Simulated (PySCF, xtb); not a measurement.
One start, two levels: formaldehyde (intended: SMILES C=O), positions of C1 and O2 exchanged.

```xyz
4

C      0.1733     0.8203    -0.8489
O      0.0011    -0.0002    -0.0009
H      0.7816    -0.7132     0.3118
H     -0.9560    -0.1069     0.5380
```
Charge 0, spin multiplicity 1.

With GFN2-xTB as run in xtb the first stationary point (minimum) lies 29.7 kcal/mol below the start; it ends as a complex of COH + H (closest contact O2···H4 1.7 Å); point group Cs.

Question: What does PBE-D3(BJ)/def2-SVP, restricted, density fitting as run in PySCF 2.14.0 give from the same start?

Answer: The same connectivity: the first stationary point (minimum) lies 21.2 kcal/mol below the start; it ends as a complex of COH + H (closest contact O2···H3 1.8 Å); point group Cs. This is a minimum of the restricted surface only: there the restricted solution fails the external stability test, so a lower, spin-unrestricted solution exists, which was not followed.
Bonds (Å): C1–O2 1.238, O2–H4 0.984; angles (°): C1–O2–H4 125.1; closest contact between the pieces: O2···H3 1.78. PBE-D3(BJ): Another start of this set ends 149.4 kcal/mol lower at this level (the intended structure, SMILES C=O; C2v). Bonds are judged by distance (1.2 times the sum of covalent radii, 1.32 for bridging hydrogen, 1.5 where pieces are held stiffly; atoms across a flat four-ring of two O, N, S or halogen bridges, and doubly bridged s-block atoms, are not joined).
